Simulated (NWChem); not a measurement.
**CH2F2O (SMILES OC(F)F): levels of theory compared**

Aim: a comparison of 4 runs (HF/STO-3G, HF/3-21G, B3LYP/6-31G*) of CH2F2O. 

The results are computed with NWChem 7.3.0.

## Step 1: The system as given

The species is CH2F2O (6 atoms), meant as a singlet with charge 0. As SMILES, `OC(F)F`. The coordinates come from a PBE0-D4/def2-TZVP relaxation. This is one conformer, not always the lowest.

Bond lengths: O1–C2 1.346 Å, C2–F3 1.355 Å, C2–F4 1.355 Å, O1–H5 0.966 Å, C2–H6 1.091 Å. Angles: O1–C2–F3 111.4°, O1–C2–F4 111.4°, F3–C2–F4 105.7°, O1–C2–H6 109.4°, F3–C2–H6 109.4°, F4–C2–H6 109.4°, C2–O1–H5 108.8°.

## Step 2: Energy and gradient at HF/STO-3G (run 1)

mol.nw reads:

```
start mol
title "CH2F2O gradient"
memory 2200 mb

geometry noautosym nocenter noautoz
  O      0.095100     0.985600    -0.438500
  C      0.060600    -0.137800     0.302200
  F      0.876300    -1.092500    -0.208200
  F     -1.179700    -0.684300     0.315100
  H     -0.176600     0.772900    -1.340300
  H      0.366200     0.092100     1.323500
end

basis spherical bse
  * library STO-3G
end

scf
  nopen 0
  rhf
  thresh 1e-08
  maxiter 80
  print low
end

task scf gradient
```

Started as:

```sh
$ nwchem mol.nw > mol.out
```

Output:

```text
[...]
  functions       =    22
[...]
  wavefunction    = RHF
[...]
         Total SCF energy =   -308.472956586633
      One-electron energy =   -699.942454307709
      Two-electron energy =    256.481133516614
 Nuclear repulsion energy =    134.988364204461
        Time for solution =      0.4s
[...]
                         RHF ENERGY GRADIENTS
    atom               coordinates                        gradient
                 x          y          z           x          y          z
   1 O       0.179713   1.862514  -0.828645   -0.013162  -0.078661   0.009649
   2 C       0.114517  -0.260404   0.571075    0.002807   0.045543  -0.024309
   3 F       1.655967  -2.064526  -0.393441   -0.022114   0.021061   0.012151
   4 F      -2.229310  -1.293139   0.595453    0.031171   0.010521  -0.001399
   5 H      -0.333726   1.460569  -2.532800    0.008318   0.012221   0.023155
   6 H       0.692018   0.174044   2.501052   -0.007020  -0.010685  -0.019246
 Task  times  cpu:        0.5s     wall:        0.5s
 Total times  cpu:        0.5s     wall:        0.5s
```

Run time: 0.96 s. Hardware: 1 thread of AMD EPYC 9R45 (Zen 5), shared host; peak memory 0.1 GiB.

## Step 3: Energy and forces at HF/3-21G (run 2)

run.nw reads:

```
START run
memory 2200 mb

GEOMETRY units angstrom noautosym nocenter noautoz
 O        0.095100       0.985600      -0.438500
 C        0.060600      -0.137800       0.302200
 F        0.876300      -1.092500      -0.208200
 F       -1.179700      -0.684300       0.315100
 H       -0.176600       0.772900      -1.340300
 H        0.366200       0.092100       1.323500
END

BASIS spherical bse
 * library 3-21G
END

SCF
 thresh 1e-08
 maxiter 80
END

TASK scf gradient
```

Started as:

```sh
$ nwchem run.nw > run.out
```

Output:

```text
[...]
  functions       =    40
[...]
  wavefunction    = RHF
[...]
         Total SCF energy =   -311.072919754334
      One-electron energy =   -700.263210660661
      Two-electron energy =    254.201926701866
 Nuclear repulsion energy =    134.988364204461
        Time for solution =      0.3s
[...]
                         RHF ENERGY GRADIENTS
    atom               coordinates                        gradient
                 x          y          z           x          y          z
   1 O       0.179713   1.862514  -0.828645    0.001957  -0.002823   0.009910
   2 C       0.114517  -0.260404   0.571075   -0.011245  -0.000415  -0.043729
   3 F       1.655967  -2.064526  -0.393441   -0.006577   0.006714   0.006620
   4 F      -2.229310  -1.293139   0.595453    0.010842   0.003285   0.002194
   5 H      -0.333726   1.460569  -2.532800    0.000426  -0.008768   0.008511
   6 H       0.692018   0.174044   2.501052    0.004596   0.002006   0.016494
[...]
```

Wall time 0.98 s (1 thread of AMD EPYC 9R45 (Zen 5), shared host); peak memory 0.1 GiB.

Run 3 isn't shown in full; the table further down has it.

## Step 4: Energy and forces at B3LYP/6-31G(d) (spherical functions) (run 4)

job.xyz reads:

```xyz
6

O      0.095100     0.985600    -0.438500
C      0.060600    -0.137800     0.302200
F      0.876300    -1.092500    -0.208200
F     -1.179700    -0.684300     0.315100
H     -0.176600     0.772900    -1.340300
H      0.366200     0.092100     1.323500
```

job.nw reads:

```
start job
memory 2200 mb
charge 0
geometry units angstroms noautosym nocenter noautoz
 load job.xyz
end
basis spherical bse
 * library 6-31G*
end
dft
 xc b3lyp
 mult 1
 grid xfine
 convergence energy 1e-08
 iterations 100
 mulliken
end
task dft gradient
```

Started as:

```sh
$ nwchem job.nw > job.out
```

Output:

```text
[...]
          Wavefunction type:  closed shell.
          No. of atoms     :     6
          No. of electrons :    34
[...]
          Charge           :     0
          Spin multiplicity:     1
[...]
          AO basis - number of functions:    60
[...]
              XC Information
              --------------
                         B3LYP Method XC Potential
                     Hartree-Fock (Exact) Exchange  0.200
                        Slater Exchange Functional  0.800 local
                    Becke 1988 Exchange Functional  0.720 non-local
              Lee-Yang-Parr Correlation Functional  0.810
                  VWN I RPA Correlation Functional  0.190 local
[...]
 d= 0,ls=0.0,diis     1   -314.0709159185 -4.49D+02  2.01D-02  1.26D+00     0.8
[...]
 d= 0,ls=0.0,diis     8   -314.2043405735  1.23D-09  4.78D-06  2.77D-07     5.6
         Total DFT energy =     -314.204340573513
      One electron energy =     -703.085297398634
           Coulomb energy =      289.667680695563
    Exchange-Corr. energy =      -35.775088074903
 Nuclear repulsion energy =      134.988364204461
[...]
      Total Density - Mulliken Population Analysis
     ---------------------------------------------
    Atom       Charge   Shell Charges
 -----------   ------   -------------------------------------------------------
    1 O    8     8.58   2.00  0.91  2.95  0.94  1.76  0.03
    2 C    6     5.36   2.00  0.70  1.88  0.20  0.43  0.15
    3 F    9     9.31   2.00  0.93  3.32  1.03  2.02  0.02
    4 F    9     9.31   2.00  0.93  3.32  1.03  2.02  0.02
    5 H    1     0.58   0.47  0.11
    6 H    1     0.87   0.55  0.32
[...]
  wavefunction    = closed shell
                         DFT ENERGY GRADIENTS
    atom               coordinates                        gradient
                 x          y          z           x          y          z
   1 O       0.179713   1.862514  -0.828645   -0.002933  -0.011752  -0.002346
   2 C       0.114517  -0.260404   0.571075   -0.001474   0.002412  -0.007576
   3 F       1.655967  -2.064526  -0.393441   -0.006181   0.005863   0.003528
   4 F      -2.229310  -1.293139   0.595453    0.008781   0.002915  -0.000273
   5 H      -0.333726   1.460569  -2.532800    0.002220   0.002208   0.007000
   6 H       0.692018   0.174044   2.501052   -0.000412  -0.001646  -0.000333
[...]
```

Run time: 7.8 s. Hardware: 1 thread of AMD EPYC 9R45 (Zen 5), shared host; peak memory 0.13 GiB.

## Step 5: Overview of the runs

```tsv
run	level	Cartesian functions	iteration cap	energy (Eh)	largest force (eV/Å)	wall time
1	HF/STO-3G	no	80	-308.472957	4.131	0.96 s
2	HF/3-21G	no	80	-311.072920	2.322	0.98 s
3	B3LYP/6-31G* (Cartesian functions)	yes	100	-314.208296	0.647	8.7 s
4	B3LYP/6-31G* (spherical functions)	no	100	-314.204341	0.634	7.8 s
```

## Step 6: What came out

```
                       quantity          value
            run 4: total energy  -314.20434 Eh
           run 4: dipole moment         0.71 D
             run 4: HOMO energy       -9.19 eV
             run 4: LUMO energy        1.94 eV
           run 4: HOMO–LUMO gap       11.13 eV
run 4: largest force on an atom     0.634 eV/Å
```

**Reading.** In run 1 the basis is minimal, so the values are rough. All runs together took 18 s, the longest 8.7 s.
